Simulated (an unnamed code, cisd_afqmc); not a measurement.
System: CH₂F, charge 0, doublet. CH2F (SMILES [CH2]F, doublet).
B3LYP-D3(BJ)/def2-TZVP minimum from the unnamed code:
```
C
F 1 1.3401
H 1 1.0804 2 114.92
H 1 1.0804 3 124.90 2 152.91
```
Charge 0, spin multiplicity 2.

Atomisation energy term by term, kcal/mol (programs: unnamed code, cisd_afqmc). Open shells are spin-unrestricted; no spin-orbit coupling. Correlated methods leave the cores frozen. Rows without X2C or -DK are non-relativistic. AFQMC is phaseless with a CISD trial state; ± is one standard error, without the phaseless bias. Outlying blocks are dropped, and bars are widened where a walk drifts. Over all cases where full CI ran beside it in this data, AFQMC minus full CI had a median of +0.1 mEh and passed +0.4 mEh in a tenth of the cases. CBS(X,Y): correlation extrapolated as X^-3, Hartree-Fock from the larger set (Q,5: extrapolated as (X+1)exp(-9√X)). A bracket is a step between two methods taken in the basis named. '+ core + X2C': CCSD(T) terms for core correlation (cc-pwCVTZ) and scalar relativity (cc-pVTZ-DK). Where a partner has so few electrons that a lower coupled-cluster level is exact, that level stands in.

| term | basis | kcal/mol |
|---|---|---|
| Hartree-Fock | CBS(cc-pVQZ,cc-pV5Z) | 229.69 |
| CCSD correlation | CBS(cc-pVQZ,cc-pV5Z) | 78.68 |
| (T) | CBS(cc-pVQZ,cc-pV5Z) | 4.85 |
| CCSDT(Q) - CCSD(T) | cc-pVTZ | 0.09 |
| core correlation | cc-pwCVTZ | 1.06 |
| scalar relativity | X2C, cc-pVTZ-DK | -0.35 |
| minus zero-point energy | B3LYP-D3(BJ)/def2-TZVP, harmonic | -15.37 |
| sum: D0 |  | 298.7 |

The step beyond CCSD(T) by other levels: AFQMC/CISD in cc-pVDZ 0.51 ± 0.22; CCSDT(Q) in cc-pVDZ 0.36 kcal/mol.
